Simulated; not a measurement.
Compare A (`CC1=C(F)C1C`) with its isomer B (`CC1=C(F)CC1`).

Isolated molecules relaxed with PBE0-D4/def2-TZVP; ΔE leaves out vibrations. CCSD(T)/CBS is the MP2 limit (def2-TZVPP, def2-QZVPP) plus CCSD(T) − MP2 in def2-TZVPP, frozen cores. DFT in def2-TZVPP.

A:

Z-matrix (Å, degrees):
```
C
C 1 1.467
H 1 1.091 2 111.3
H 1 1.094 2 110.6 3 -120.7
H 1 1.094 2 110.7 3 120.7
C 2 1.282 1 156.3 3 1.0
C 2 1.551 1 142.6 3 -178.8
F 6 1.316 2 148.1 1 -0.6
C 7 1.510 2 121.2 1 71.2
H 7 1.096 2 116.9 1 -74.3
H 9 1.094 7 111.2 2 152.4
H 9 1.093 7 110.8 2 32.3
H 9 1.094 7 111.1 2 -88.1
```

B:

```xyz
13

C    -0.5014    1.3540    1.2506
C    -0.1442    0.2453    0.3428
C    -0.2199   -1.0825    0.3546
F    -0.6758   -1.9536    1.2488
C     0.3792   -1.3429   -0.9826
C     0.4864    0.2135   -1.0370
H     0.3797    1.9487    1.5119
H    -0.9458    0.9795    2.1741
H    -1.2169    2.0347    0.7784
H    -0.2836   -1.7856   -1.7301
H     1.3359   -1.8710   -0.9876
H     1.5125    0.5872   -1.0912
H    -0.1062    0.6728   -1.8329
```

Question: Which isomer does CCSD(T)/CBS put lower? Give the gap. (An estimate is asked.)

Answer: Computed: B, by 128.0 kJ/mol.

Question: Give E(B) − E(A) in kJ/mol with ωB97M-V, CCSD(T)/def2-TZVPP, r2SCAN-D4, PBE0-D4, MP2/def2-TZVPP, HF/def2-TZVPP, B2PLYP. (An estimate is asked.)

Answer: Computed: ωB97M-V -126.4, CCSD(T)/def2-TZVPP -127.9, r2SCAN-D4 -121.7, PBE0-D4 -125.8, MP2/def2-TZVPP -124.8, HF/def2-TZVPP -130.4, B2PLYP -121.7. None reverses the order clearly.

Largest T1 diagnostic: 0.011.

From PBE to PBE0 (25 % exact exchange), in def2-TZVPP and without D4, E(B) − E(A) moves by −7.0 kJ/mol.

Wall-clock times of runs on species here (13 atoms): PBE0-D4/def2-TZVPP single point (2 runs), 3.1 to 3.4 s each; B97M-V/def2-TZVPP single point, 4.4 s; wB97M-V/def2-TZVPP single point (2 runs), 13 to 14 s each; MP2/def2-QZVPP single point (2 runs), 31 to 34 s each; PBE0-D4/def2-TZVP vibrational analysis, 2 min; CCSD(T)/def2-TZVPP single point (2 runs), 5.1 to 6.3 min each. They ran on 4 threads of Arm Neoverse V1 (where recorded). Some hosts were shared, so the times are rough. The program was a development build.
